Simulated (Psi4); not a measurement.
# CH3BN− (SMILES [BH3-]C#N): HF/cc-pCVDZ (density fitting)

What is the vertical ionisation energy of CH3BN− at HF/cc-pCVDZ (density fitting)? 

The results are computed with Psi4 1.11.

3 further runs of the same task are left out: 3 set aside as unsound or not needed.

## 1. The system as given

CH3BN− has 6 atoms, charge -1, and is taken as a singlet. SMILES: `[BH3-]C#N`. Geometry: relaxed at GFN2-xTB.

Bond lengths: B1–C2 1.555 Å, C2–N3 1.159 Å, B1–H4 1.224 Å, B1–H5 1.224 Å, B1–H6 1.225 Å. Angles: B1–C2–N3 180.0°, C2–B1–H4 108.7°, C2–B1–H5 108.7°, C2–B1–H6 108.6°, H4–B1–H5 110.3°, H4–B1–H6 110.3°, H5–B1–H6 110.3°.

## 2. Energy and one-electron properties at HF/cc-pCVDZ (density fitting)

input.json reads:

```json
{
  "schema_name": "qcschema_input",
  "schema_version": 1,
  "molecule": {
    "schema_name": "qcschema_molecule",
    "schema_version": 2,
    "symbols": ["B", "C", "N", "H", "H", "H"],
    "geometry": [-0.5182007, 0.68340056, -0.46309628, 1.04348787, -1.37889536, 0.93176726, 2.20744578, -2.91444901, 1.97187252, -2.54092575, -0.23137807, -1.11129124, 0.67448105, 1.38781487, -2.3156326, -0.86626935, 2.45348812, 0.98636145],
    "molecular_charge": -1,
    "molecular_multiplicity": 1,
    "fix_symmetry": "c1",
    "fix_com": true,
    "fix_orientation": true
  },
  "driver": "energy",
  "model": {
    "method": "scf",
    "basis": "cc-pCVDZ"
  },
  "keywords": {
    "scf_properties": ["ESP_AT_NUCLEI", "WIBERG_LOWDIN_INDICES", "MAYER_INDICES", "NO_OCCUPATIONS", "MULLIKEN_CHARGES"]
  }
}
```

On the command line:

```sh
psi4 --qcschema input.json -n 1 --memory 1600MB
```

stdout (excerpt; [...] marks lines left out):

```text
[...]
  Running in c1 symmetry.
[...]
  Nuclear repulsion =   51.043412490030967
[...]
  Multiplicity = 1
[...]
  Nalpha       = 11
  Nbeta        = 11
[...]
    Number of basis functions: 69
[...]
   @DF-RHF iter   1:  -118.69328539332197   -1.15692e+00   5.08421e-03 DIIS/ADIIS
[...]
   @DF-RHF iter   8:  -118.78016344917135   -1.47870e-08   3.65400e-07 DIIS
[...]
    Orbital Energies [Eh]
    ---------------------
    Doubly Occupied:
       1A    -15.343104     2A    -11.040464     3A     -7.343054
       4A     -0.991159     5A     -0.573289     6A     -0.374760
       7A     -0.298999     8A     -0.287724     9A     -0.287664
      10A     -0.206188    11A     -0.206072
[...]
  @DF-RHF Final Energy:  -118.78016344917135
   => Energetics <=
    Nuclear Repulsion Energy =             51.0434124900309669
    One-Electron Energy =                -265.7422086721745700
    Two-Electron Energy =                  95.9186327329722559
    Total Energy =                       -118.7801634491713543
[...]
 Multipole Moments:
 ------------------------------------------------------------------------------------
     Multipole            Electronic (a.u.)      Nuclear  (a.u.)        Total (a.u.)
 ------------------------------------------------------------------------------------
 L = 1.  Multiply by 2.5417464519 to convert [e a0] to [Debye]
 Dipole X            :        -16.9145375           16.3893301           -0.5252074
 Dipole Y            :         22.3401570          -21.6475875            0.6925695
 Dipole Z            :        -15.1071286           14.6376674           -0.4694612
 Magnitude           :                                                    0.9878710
[...]
  Mulliken Charges: (a.u.)
   Center  Symbol    Alpha    Beta     Spin     Total
       1     B     2.49599  2.49599  0.00000  0.00801
       2     C     3.01068  3.01068  0.00000 -0.02136
       3     N     3.69008  3.69008  0.00000 -0.38016
       4     H     0.60106  0.60106  0.00000 -0.20212
       5     H     0.60107  0.60107  0.00000 -0.20215
       6     H     0.60111  0.60111  0.00000 -0.20222
   Total alpha = 11.00000, Total beta = 11.00000, Total charge = -1.00000
  Mayer Bond Indices:
[...]
```

The result, in JSON:

```text
{
 "driver": "energy",
 "model": {
  "method": "scf",
  "basis": "cc-pCVDZ"
 },
 "success": true,
 "return_result": -118.78016344917135,
 "properties": {
  "calcinfo_nbasis": 69,
  "calcinfo_nmo": 69,
  "calcinfo_nalpha": 11,
  "calcinfo_nbeta": 11,
  "calcinfo_natom": 6,
  "nuclear_repulsion_energy": 51.04341249003097,
  "return_energy": -118.78016344917135,
  "scf_one_electron_energy": -265.74220867217457,
  "scf_two_electron_energy": 95.91863273297226,
  "scf_dipole_moment": [-0.5252073836795397, 0.6925695149784445, -0.4694612016067232],
  "scf_total_energy": -118.78016344917135,
  "scf_iterations": 8
 }
}
```

Run time: 1.4 s. Hardware: 1 thread of Intel Xeon 6975P-C (Granite Rapids), shared host; peak memory 0.2 GiB.

Atomic charges (e):

```tsv
atom	Mulliken
B1	+0.008
C2	-0.021
N3	-0.380
H4	-0.202
H5	-0.202
H6	-0.202
```

## 3. Doublet neutral CH3BN at the same level

job.py reads:

```python
import psi4

psi4.set_memory(1600000000)
psi4.set_num_threads(1)
psi4.core.set_output_file('ch3bn.out', False)

m = psi4.geometry("""
0 2
B     -0.274220     0.361640    -0.245060
C      0.552190    -0.729680     0.493070
N      1.168130    -1.542260     1.043470
H     -1.344600    -0.122440    -0.588070
H      0.356920     0.734400    -1.225380
H     -0.458410     1.298330     0.521960
symmetry c1
no_reorient
no_com
""")

psi4.set_options({
    'basis': 'cc-pCVDZ',
    'reference': 'uhf',
})

energy_value, wavefunction = psi4.energy('scf', molecule=m, return_wfn=True)
psi4.oeprop(wavefunction, 'ESP_AT_NUCLEI', 'WIBERG_LOWDIN_INDICES', 'MAYER_INDICES', 'NO_OCCUPATIONS', 'MULLIKEN_CHARGES')
print(f'total energy {energy_value:.8f} hartree = {energy_value * 27.211386:.5f} eV')
```

On the command line:

```sh
python job.py
```

ch3bn.out (excerpt; [...] marks lines left out):

```text
[...]
  Running in c1 symmetry.
[...]
  Nuclear repulsion =   51.043412472214783
[...]
  Multiplicity = 2
[...]
  Nalpha       = 11
  Nbeta        = 10
[...]
    Number of basis functions: 69
[...]
   @DF-UHF iter   1:  -118.55298968996952   -1.01663e+00   3.64728e-03 DIIS/ADIIS
[...]
   @DF-UHF iter  28:  -118.61541093016085   -4.19948e-08   7.09703e-07 DIIS
[...]
   @S^2 Observed:                8.812615638E-01
[...]
  @DF-UHF Final Energy:  -118.61541093016085
   => Energetics <=
    Nuclear Repulsion Energy =             51.0434124722147828
    One-Electron Energy =                -259.9540414371164161
    Two-Electron Energy =                  90.2952180347407847
    Total Energy =                       -118.6154109301608486
  UHF NO Occupations:
  HONO-2 :    9  A 1.9929133
  HONO-1 :   10  A 1.9439888
[...]
 Multipole Moments:
 ------------------------------------------------------------------------------------
     Multipole            Electronic (a.u.)      Nuclear  (a.u.)        Total (a.u.)
 ------------------------------------------------------------------------------------
 L = 1.  Multiply by 2.5417464519 to convert [e a0] to [Debye]
 Dipole X            :        -16.7057419           16.3893301           -0.3164118
 Dipole Y            :         22.2902599          -21.6475876            0.6426723
 Dipole Z            :        -14.6230761           14.6376674            0.0145913
 Magnitude           :                                                    0.7164894
[...]
  Mulliken Charges: (a.u.)
   Center  Symbol    Alpha    Beta     Spin     Total
       1     B     2.56273  2.53487  0.02786 -0.09760
       2     C     2.77265  3.14949 -0.37684  0.07786
       3     N     3.93194  3.20264  0.72930 -0.13458
       4     H     0.53987  0.46199  0.07788 -0.00186
       5     H     0.54086  0.45981  0.08105 -0.00067
       6     H     0.65195  0.19121  0.46074  0.15684
   Total alpha = 11.00000, Total beta = 10.00000, Total charge =  0.00000
  Mayer Bond Indices:
[...]
```

The script printed:

```text
total energy -118.61541093 hartree = -3227.68973 eV
```

It took 1.6 s on 1 thread of Intel Xeon 6975P-C (Granite Rapids), shared host; peak memory 0.23 GiB.

Atomic charges (e):

```tsv
atom	Mulliken
B1	-0.098
C2	+0.078
N3	-0.135
H4	-0.002
H5	-0.001
H6	+0.157
```

## 4. Results

Level: HF/cc-pCVDZ (density fitting).

| quantity | value |
| --- | --- |
| singlet CH3BN−: total energy | -118.78016 Eh |
| singlet CH3BN−: HOMO energy | -5.61 eV |
| singlet CH3BN−: LUMO energy | 11.05 eV |
| singlet CH3BN−: HOMO–LUMO gap (to an unbound level, set by the basis) | 16.66 eV |
| doublet neutral CH3BN: total energy | -118.61541 Eh |
| doublet neutral CH3BN: dipole moment | 1.82 D |
| doublet neutral CH3BN: HOMO energy (highest over α and β) | -12.14 eV |
| doublet neutral CH3BN: LUMO energy (lowest over α and β) | -3.45 eV |
| doublet neutral CH3BN: ⟨S²⟩ | 0.881 |
| vertical detachment energy (to the doublet neutral) | 4.483 eV |

In words: Removing an electron at fixed nuclei costs 4.48 eV (103 kcal/mol). −ε(HOMO) before ionisation, 5.61 eV, is 1.12 eV above this ionisation energy. ⟨S²⟩ (doublet neutral CH3BN) is 0.88 where a pure doublet has 0.75: the reference is spin-contaminated. Mulliken charges (doublet neutral CH3BN) run from -0.13 on N3 to +0.16 on H6.
